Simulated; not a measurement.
Other settings, tried on the cluster Si3H5.

```yaml
crystal:
  periodic: [false, false, false]
  atoms:
    - {symbol: Si, position_ang: [0.908754, 1.303577, 0.616155]}
    - {symbol: Si, position_ang: [-1.150708, 0.310662, 0.328522]}
    - {symbol: Si, position_ang: [0.795742, -0.514222, -0.794699]}
    - {symbol: H, position_ang: [0.619415, -0.320961, -2.256799]}
    - {symbol: H, position_ang: [1.350200, 0.620980, 1.883244]}
    - {symbol: H, position_ang: [-2.101693, 0.832096, -0.686222]}
    - {symbol: H, position_ang: [1.443469, -1.817530, -0.499653]}
    - {symbol: H, position_ang: [-1.865179, -0.414601, 1.409452]}
basis:
  gaussian: {orbitals: "6-31++G**", final_grid: {core_spheres: 20, valence_spheres: 16, degree: 47}}
magnetization: {spin_polarized: true, initial_magnetization: 1}
hamiltonian: {xc: {name: PBE0}, dispersion: d4}
scf: {omitted_lower_state_checks: [starts]}
output: {forces: true}
```

```sh
$ dft run in.yaml --threads 4 --pin off --events-out ev --progress --plain --max-ram 3916MiB
```

It prints (some lines left out):

```
Functional definition: PBE0
853 factors; integrals over basis functions are off by at most 1.8e-3 eV
mean field evaluation 1: about -23699.5630 eV, gradient 1.2e1 eV
mean field evaluation 2: about -23699.8758 eV, gradient 1.1e1 eV
mean field evaluation 4: about -23700.7797 eV, gradient 8.4e-1 eV
mean field evaluation 8: about -23700.9041 eV, gradient 6.2e-2 eV
mean field evaluation 16: about -23700.9043 eV, gradient 3.1e-4 eV
mean field -23700.90427581 eV, -870.9921670860 hartree, gradient 1.2e-5 eV, S^2 0.756561; 0 other end points of the search recorded, 0 dependent functions left out
reference -23700.90433935 eV, -870.9921694213 hartree; 24, 23 occupied and 75, 76 virtual orbitals, 853 factors
Total energy: -23701.08652889 eV, -870.9988647633 hartree
Atom 0 at     0.908754     1.303577     0.616155 Å, force     0.049882     0.065544     0.046232 eV/Å
Atom 1 at    -1.150708     0.310662     0.328522 Å, force    -0.056165    -0.016962    -0.033094 eV/Å
Atom 2 at     0.795742    -0.514222    -0.794699 Å, force    -0.017781    -0.039534    -0.056766 eV/Å
Atom 3 at     0.619415    -0.320961    -2.256799 Å, force     0.000314     0.012089    -0.031543 eV/Å
Atom 4 at     1.350200     0.620980     1.883244 Å, force     0.027058     0.013553     0.035737 eV/Å
Atom 5 at    -2.101693     0.832096    -0.686222 Å, force    -0.016928     0.020524    -0.023458 eV/Å
Atom 6 at     1.443469    -1.817530    -0.499653 Å, force     0.012648    -0.029411     0.026505 eV/Å
Atom 7 at    -1.865179    -0.414601     1.409452 Å, force     0.000971    -0.025802     0.036388 eV/Å
Dipole moment:    -0.047190    -0.077035    -0.026060 e Å
Checks for a lower state left out: starts
```

It took 2.7 s on 4 threads of AMD EPYC 7B13 on a shared host.

The 6-31G sets use Cartesian d functions.
